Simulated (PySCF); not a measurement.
Gas-phase reaction: 2 CCl4 + 3 C3H5 (allyl) ⇌ 4 t-C2H2Cl2 + C3H7 (n-propyl)

Method: PySCF energies (xtb for GFN2) plus ideal-gas RRHO corrections (1 bar). † marks an energy on the PBE0/def2-TZVP geometry and frequencies; other levels use their own. MP2 freezes the core. Open shells (unrestricted): C3H5 (allyl) (multiplicity 2), C3H7 (n-propyl) (multiplicity 2); the rest are closed-shell singlets. GFN2 has no spin-polarisation term. B3LYP is the form with VWN-RPA correlation. MP2 isn't extrapolated to the basis-set limit. Warning, point group unlike the PBE0 one: C3H7 (n-propyl) (GFN2-xTB). Warning, spin contamination: C3H5 (allyl) (HF/def2-TZVP†, MP2/def2-TZVPP†).

```csv
level,"ΔH°(298 K), kJ"
B3LYP/def2-TZVP†,?
GFN2-xTB,?
HF/def2-TZVP†,?
MP2/def2-TZVPP†,-288
PBE0/def2-TZVP,-204
r2SCAN/def2-TZVP†,-166
ωB97M-V/def2-TZVP†,-201
ωB97X-V/def2-TZVP†,?
```

Fill in the missing entries.


- B3LYP/def2-TZVP†, ΔH°(298 K), kJ: -207
- GFN2-xTB, ΔH°(298 K), kJ: -300
- HF/def2-TZVP†, ΔH°(298 K), kJ: -105
- ωB97X-V/def2-TZVP†, ΔH°(298 K), kJ: -203
